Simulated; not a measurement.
The input, for the program:

```yaml
crystal:
  periodic: [false, false, false]
  atoms:
    - {symbol: C, position_ang: [0.000000, 0.000000, 0.706593]}
    - {symbol: Mg, position_ang: [0.000000, 0.000000, -1.300372]}
    - {symbol: H, position_ang: [0.000000, 0.000000, 3.590593]}
    - {symbol: H, position_ang: [0.000000, 0.000000, -2.996814]}
basis:
  gaussian: {orbitals: "6-31++G**", fitting: {mean_field: def2-universal-jkfit}}
magnetization: {spin_polarized: false, initial_magnetization: 2}
hamiltonian: {pseudopotentials: {relativity: scalar}}
correlation: {method: sc_nevpt2, electrons: all, diis_vectors: 1}
accuracy: high
scf: {omitted_lower_state_checks: [cluster_reference]}
output: {forces: true}
```

```sh
$ dft run in.yaml --threads 1 --pin off --events-out ev --progress --plain --max-ram 2393MiB
```

Task: How does this run end?

Result: Refused. The settings were drawn as a stress test.
```
Error: "diis_vectors" apply only to coupled cluster; leave them out
```

Cost: the CCSD(T)/6-31++G** run behind this (4 atoms in its input) lasted 0.03 s of wall time on one thread of Arm Neoverse V1. The host was shared, and the program was a development build.
